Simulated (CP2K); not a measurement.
**CH5NS (SMILES NCS): GFN0-xTB**

What is the energy change on altering one bond length of CH5NS at GFN0-xTB? 

Program for the calculation: CP2K 2026.2.

1 further run of the same task is left out (set aside as unsound or not needed).

## (1) The structure to begin with

The species is CH5NS (8 atoms), meant as a singlet with charge 0. As SMILES, `NCS`. The shape is that of a GFN2-xTB optimisation. This is one conformer, not always the lowest.

Bond lengths: N1–C2 1.431 Å, C2–S3 1.840 Å, N1–H4 1.010 Å, N1–H5 1.012 Å, C2–H6 1.090 Å, C2–H7 1.099 Å, S3–H8 1.331 Å. Angles: N1–C2–S3 110.6°, N1–C2–H6 110.0°, N1–C2–H7 115.5°, S3–C2–H6 104.1°, S3–C2–H7 106.6°, C2–N1–H4 112.6°, C2–N1–H5 112.3°, C2–S3–H8 95.7°, H6–C2–H7 109.4°, H4–N1–H5 109.9°.

## (2) Energy and gradient at GFN0-xTB

The input, molecule.xyz:

```xyz
8

N     -0.791970     0.673660    -0.128630
C      0.532760     0.147330    -0.007460
S      0.577960    -1.212080     1.232110
H     -0.801430     1.629490    -0.453980
H     -1.379080     0.102270    -0.723110
H      1.199210     0.904320     0.405300
H      0.967320    -0.256650    -0.932170
H     -0.304770    -1.988340     0.607940
```

The input, gas.inp:

```
&GLOBAL
 PROJECT_NAME gas
 RUN_TYPE ENERGY_FORCE
 PRINT_LEVEL MEDIUM
&END GLOBAL

&FORCE_EVAL
 METHOD Quickstep
 &DFT
  &QS
   METHOD XTB
   EPS_DEFAULT 1.0E-10
   &XTB
    GFN_TYPE 0
    CHECK_ATOMIC_CHARGES F
   &END XTB
  &END QS
  &POISSON
   PERIODIC NONE
   POISSON_SOLVER ANALYTIC
  &END POISSON
  &SCF
   SCF_GUESS ATOMIC
   EPS_SCF 1.0E-06
   MAX_SCF 150
   ADDED_MOS 4
   &DIAGONALIZATION
    ALGORITHM STANDARD
   &END DIAGONALIZATION
   &MIXING
    METHOD DIRECT_P_MIXING
    ALPHA 0.4
   &END MIXING
   &SMEAR ON
    METHOD FERMI_DIRAC
    ELECTRONIC_TEMPERATURE [K] 300
   &END SMEAR
  &END SCF
  &PRINT
   &MOMENTS
    PERIODIC F
    REFERENCE COM
    MAX_MOMENT 1
   &END MOMENTS
   &MO ON
    ENERGIES T
    OCCUPATION_NUMBERS T
    NDIGITS 6
    &EACH
     QS_SCF 0
    &END EACH
    ADD_LAST NUMERIC
   &END MO
   &HIRSHFELD OFF
   &END HIRSHFELD
  &END PRINT
 &END DFT
 &SUBSYS
  &CELL
   ABC 10.6 11.6 10.2
   PERIODIC NONE
  &END CELL
  &TOPOLOGY
   COORD_FILE_NAME molecule.xyz
   COORD_FILE_FORMAT XYZ
   &CENTER_COORDINATES
   &END CENTER_COORDINATES
  &END TOPOLOGY
 &END SUBSYS
 &PRINT
  &FORCES ON
  &END FORCES
 &END PRINT
&END FORCE_EVAL
```

On the command line:

```sh
OMP_NUM_THREADS=1 cp2k.psmp gas.inp > gas.out
```

The program printed:

```text
CP2K| version string:                                       CP2K version 2026.2
[...]
 GLOBAL| Method name                                                        CP2K
[...]
 GLOBAL| Run type                                                   ENERGY_FORCE
[...]
                             - Atoms:                                          8
[...]
                             - Spherical basis functions:                     27
[...]
 Number of electrons:                                                         20
[...]
  Fermi energy:                                                -0.25469039151176
[...]
 TB_DIPOLE| Moment [Debye]         -0.07736634       0.54162172      -1.68849417
 TB_DIPOLE| Derivative [a.u.]       0.00000000       0.00000000       0.00000000
[...]
 ENERGY| Total FORCE_EVAL ( QS ) energy [hartree]            -11.069137373270939
 FORCES| Atomic forces [hartree/bohr]
 FORCES|   Atom     x               y               z               |f|
 FORCES|      1 -1.33433854E-03  4.11646080E-03 -8.98551032E-03   9.97321937E-03
 FORCES|      2  7.00126798E-03 -1.41503282E-02  1.10919221E-02   1.92945660E-02
 FORCES|      3  3.76766124E-03  9.65632409E-04 -1.63454401E-03   4.21893959E-03
 FORCES|      4 -1.85808387E-03  3.25222941E-03 -7.43426490E-04   3.81865876E-03
 FORCES|      5 -2.08709280E-03 -9.60735165E-04  1.26840808E-03   2.62446709E-03
 FORCES|      6 -7.46861698E-04  5.66338063E-04 -1.48792726E-03   1.75854165E-03
 FORCES|      7 -4.42265313E-03  4.83951516E-03  1.37281261E-03   6.69816260E-03
 FORCES|      8 -3.19899176E-04  1.37088755E-03 -8.81734741E-04   1.66106120E-03
 FORCES| Sum     8.45677695E-17  2.75387352E-17  7.83878171E-17
 FORCES| Total atomic force                                       1.18552686E-16
[...]
```

Wall time 1.4 s (1 thread of Intel Xeon Platinum 8375C at 2.90GHz (Ice Lake), shared host); peak memory 0.19 GiB.

## (3) The distorted shape

The input, molecule.xyz:

```xyz
8

N     -0.586480     0.873648     0.079439
C      0.738250     0.347318     0.200609
S      0.783450    -1.012092     1.440179
H     -0.595940     1.829478    -0.245911
H     -1.379080     0.102270    -0.723110
H      1.404700     1.104308     0.613369
H      1.172810    -0.056662    -0.724101
H     -0.099280    -1.788352     0.816009
```

The input, molecule.inp:

```
&GLOBAL
    PROJECT_NAME molecule
    RUN_TYPE ENERGY_FORCE
    PRINT_LEVEL MEDIUM
&END GLOBAL

&FORCE_EVAL
    METHOD QUICKSTEP
    &DFT
        &QS
            METHOD XTB
            EPS_DEFAULT 1.0E-10
            &XTB
                GFN_TYPE 0
                CHECK_ATOMIC_CHARGES F
            &END XTB
        &END QS
        &POISSON
            PERIODIC NONE
            POISSON_SOLVER ANALYTIC
        &END POISSON
        # SCF settings
        &SCF
            SCF_GUESS ATOMIC
            EPS_SCF 1.0E-06
            MAX_SCF 150
            ADDED_MOS 4
            &DIAGONALIZATION
                ALGORITHM STANDARD
            &END DIAGONALIZATION
            &MIXING
                METHOD DIRECT_P_MIXING
                ALPHA 0.4
            &END MIXING
            &SMEAR ON
                METHOD FERMI_DIRAC
                ELECTRONIC_TEMPERATURE [K] 300
            &END SMEAR
        &END SCF
        # extra output
        &PRINT
            &MOMENTS
                PERIODIC F
                REFERENCE COM
                MAX_MOMENT 1
            &END MOMENTS
            &MO ON
                ENERGIES T
                OCCUPATION_NUMBERS T
                NDIGITS 6
                &EACH
                    QS_SCF 0
                &END EACH
                ADD_LAST NUMERIC
            &END MO
            &HIRSHFELD OFF
            &END HIRSHFELD
        &END PRINT
    &END DFT
    &SUBSYS
        # box in angstrom
        &CELL
            ABC 10.8 11.6 10.2
            PERIODIC NONE
        &END CELL
        &TOPOLOGY
            COORD_FILE_NAME molecule.xyz
            COORD_FILE_FORMAT XYZ
            &CENTER_COORDINATES
            &END CENTER_COORDINATES
        &END TOPOLOGY
    &END SUBSYS
    &PRINT
        &FORCES ON
        &END FORCES
    &END PRINT
&END FORCE_EVAL
```

On the command line:

```sh
OMP_NUM_THREADS=1 cp2k.psmp -i molecule.inp -o molecule.out
```

The program printed:

```text
CP2K| version string:                                       CP2K version 2026.2
[...]
 GLOBAL| Method name                                                        CP2K
[...]
 GLOBAL| Run type                                                   ENERGY_FORCE
[...]
                             - Atoms:                                          8
[...]
                             - Spherical basis functions:                     27
[...]
 Number of electrons:                                                         20
[...]
  Fermi energy:                                                -0.28468220995042
[...]
 TB_DIPOLE| Moment [Debye]          0.05648562       0.50708636      -1.66988287
 TB_DIPOLE| Derivative [a.u.]       0.00000000       0.00000000       0.00000000
[...]
 ENERGY| Total FORCE_EVAL ( QS ) energy [hartree]            -11.027609111323084
 FORCES| Atomic forces [hartree/bohr]
 FORCES|   Atom     x               y               z               |f|
 FORCES|      1 -3.56322934E-02 -3.75377600E-02 -4.00183618E-02   6.54233371E-02
 FORCES|      2 -3.69216179E-03 -1.65385098E-02  5.10824726E-03   1.76988292E-02
 FORCES|      3  4.03360470E-03  1.24644748E-03 -1.67096437E-03   4.54045374E-03
 FORCES|      4 -5.86570296E-03 -1.70162492E-03 -6.59644204E-03   8.98971891E-03
 FORCES|      5  4.73048809E-02  4.63488765E-02  4.35900998E-02   7.92847205E-02
 FORCES|      6 -2.38492191E-03  1.24453301E-03 -1.97345999E-03   3.33635418E-03
 FORCES|      7 -3.34068450E-03  5.49229319E-03  2.56513108E-03   6.92136944E-03
 FORCES|      8 -4.22721044E-04  1.44574460E-03 -1.00424991E-03   1.81035588E-03
 FORCES| Sum    -6.75457953E-17  5.42101086E-18 -1.25116931E-16
 FORCES| Total atomic force                                       1.42288679E-16
[...]
```

It took 1.3 s on 1 thread of Intel Xeon Platinum 8375C at 2.90GHz (Ice Lake), shared host; peak memory 0.19 GiB.

## (4) Outcome

At GFN0-xTB:

```
                                                         quantity         value
                                        first shape: total energy  -11.06914 Eh
           first shape: dipole moment (from atomic charges alone)        1.77 D
                                         first shape: HOMO energy     -11.02 eV
                                         first shape: LUMO energy      -6.03 eV
                                       first shape: HOMO–LUMO gap       4.98 eV
                                   first shape: dispersion energy  -4.12 kJ/mol
                            first shape: largest force on an atom    0.992 eV/Å
                                    distorted shape: total energy  -11.02761 Eh
       distorted shape: dipole moment (from atomic charges alone)        1.75 D
                                     distorted shape: HOMO energy     -11.02 eV
                                     distorted shape: LUMO energy      -6.85 eV
                                   distorted shape: HOMO–LUMO gap       4.16 eV
                               distorted shape: dispersion energy  -4.21 kJ/mol
                        distorted shape: largest force on an atom    4.077 eV/Å
energy change with the N1–H5 bond stretched from 1.012 to 1.367 Å      1.130 eV
```

In words: With the N1–H5 bond stretched from 1.012 to 1.367 Å the energy rises by 1.13 eV (109 kJ/mol). The first shape isn't relaxed at this level, so the change isn't measured from a minimum. The largest force (first shape) is 0.99 eV/Å: the shape isn't a stationary point for this species at this level. The dipole (first shape) comes from point charges on the atoms alone, without atomic dipoles, so it is partial. The dipole (distorted shape) comes from point charges on the atoms alone, without atomic dipoles, so it is partial.
